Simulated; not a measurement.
input.yaml

```yaml
crystal:
  periodic: [false, false, false]
  atoms:
    - { symbol: O, position_ang: [-1.54764, 0.51942, 0.44677] }
    - { symbol: B, position_ang: [-0.43362, 0.13634, 0.23734] }
    - { symbol: O, position_ang: [0.79, -0.29075, 0.08821] }
    - { symbol: H, position_ang: [-0.16005, 0.12768, -0.90019] }
magnetization:
  spin_polarized: true
basis:
  gaussian: { orbitals: def2-TZVP }
hamiltonian:
  xc: b3lyp
  dispersion: d4
relax:
  f_tol: 0.02
  max_steps: 50
```

Run as:

```bash
$ dft run input.yaml --threads 2 --pin off --max-ram 3072MiB --backend cpu --events-out ev --progress --plain --runs-dir out
```

Hardware: 2 threads of Intel(R) Xeon(R) Platinum 8488C (Sapphire Rapids), with other jobs on the host.

Roughly how long does this run take, and how much memory?

14 s, with a peak of 0.17 GiB, for 11 ionic steps.
